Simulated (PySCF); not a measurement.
**Shifts of the heteroatoms**

Molfile (atoms numbered from 1):
```
C5H12O
     RDKit          3D

 18 17  0  0  0  0  0  0  0  0999 V2000
    1.9321    0.8388    0.0027 C   0  0  0  0  0  0  0  0  0  0  0  0
    0.7262    0.7706    0.7107 O   0  0  0  0  0  0  0  0  0  0  0  0
   -0.3138   -0.0354    0.1556 C   0  0  0  0  0  0  0  0  0  0  0  0
    0.1156   -1.4944    0.0557 C   0  0  0  0  0  0  0  0  0  0  0  0
   -1.4504    0.1048    1.1530 C   0  0  0  0  0  0  0  0  0  0  0  0
   -0.7454    0.4930   -1.2074 C   0  0  0  0  0  0  0  0  0  0  0  0
    2.4081   -0.1420   -0.1169 H   0  0  0  0  0  0  0  0  0  0  0  0
    2.5999    1.4712    0.5887 H   0  0  0  0  0  0  0  0  0  0  0  0
    1.8142    1.2925   -0.9890 H   0  0  0  0  0  0  0  0  0  0  0  0
   -0.7351   -2.1157   -0.2320 H   0  0  0  0  0  0  0  0  0  0  0  0
    0.8960   -1.6424   -0.6938 H   0  0  0  0  0  0  0  0  0  0  0  0
    0.4874   -1.8461    1.0205 H   0  0  0  0  0  0  0  0  0  0  0  0
   -1.1347   -0.2523    2.1350 H   0  0  0  0  0  0  0  0  0  0  0  0
   -2.3205   -0.4715    0.8329 H   0  0  0  0  0  0  0  0  0  0  0  0
   -1.7391    1.1533    1.2471 H   0  0  0  0  0  0  0  0  0  0  0  0
    0.0381    0.3717   -1.9583 H   0  0  0  0  0  0  0  0  0  0  0  0
   -1.0003    1.5527   -1.1380 H   0  0  0  0  0  0  0  0  0  0  0  0
   -1.6242   -0.0503   -1.5610 H   0  0  0  0  0  0  0  0  0  0  0  0
  1  2  1  0
  2  3  1  0
  3  4  1  0
  3  5  1  0
  3  6  1  0
  1  7  1  0
  1  8  1  0
  1  9  1  0
  4 10  1  0
  4 11  1  0
  4 12  1  0
  5 13  1  0
  5 14  1  0
  5 15  1  0
  6 16  1  0
  6 17  1  0
  6 18  1  0
M  END
```

All values are calculated (PySCF): NMR shieldings at B97-2/pcSseg-2/GIAO, geometry from PBE0-D3(BJ)/def2-TZVP. Fast rotation and ring inversion assumed for equivalent nuclei, in vacuum, a single conformation, non-relativistic.

What are the $^{17}$O shifts?

Results:


```csv
atoms,environment,σ (ppm),δ (ppm)
O2,ether oxygen,273.4,15.1
```

Shieldings were converted by a linear fit to measured shifts: $^{17}$O: δ = 274.03 − 0.947σ (rms 12.2 ppm, 99 shifts vs liquid water, solution or neat liquid). Occasional misses reach two or three times the rms, and more in compound classes unlike the fitted ones.

On a 300 MHz spectrometer $^{17}$O resonates near 40.7 MHz, so 1 ppm is 40.7 Hz.

Cost: the B97-2/pcSseg-2 NMR shielding run behind this (18 atoms in its input) took 1.8 min on 2 threads of Intel Xeon at 2.7 GHz, with a peak memory of 2.7 GiB. The host was shared, so the time is rough.
